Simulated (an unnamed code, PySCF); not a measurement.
## Smallest direct gap on the k points sampled of zinc-blende BP at several levels of theory

No measured gap is given here.

| level (code) | value (eV) | cell (Å³/atom) |
|---|---|---|
| LDA (unnamed code) | 3.38 | 11.68 |
| PBE (unnamed code) | 3.40 | 11.68 |
| PBE-D4 (unnamed code) | 3.44 | 11.42 |
| Hartree–Fock (unnamed code) | 10.70 | 11.68 |
| G0W0@Hartree–Fock (PySCF) | 6.06 ± 0.06 | 11.68 |

At these levels the smallest gap is indirect and lower: LDA 1.18, PBE 1.24, PBE-D4 1.21, Hartree–Fock 7.83, G0W0@Hartree–Fock 3.30 eV. Computed values are for a static lattice.  A ± on a computed value is a rough bar: the spread of its extrapolation, a floor set from checks against published values, or a statistical error. Values are at the measured cell; PBE-D4 at the level's own equilibrium cell. Cutoffs and k meshes differ between the levels. The unnamed code's density-functional and Hartree–Fock values are scalar-relativistic unless marked +SOC, with PAW data made under PBE.

The unnamed code is a quantum-chemistry and plane-wave program.
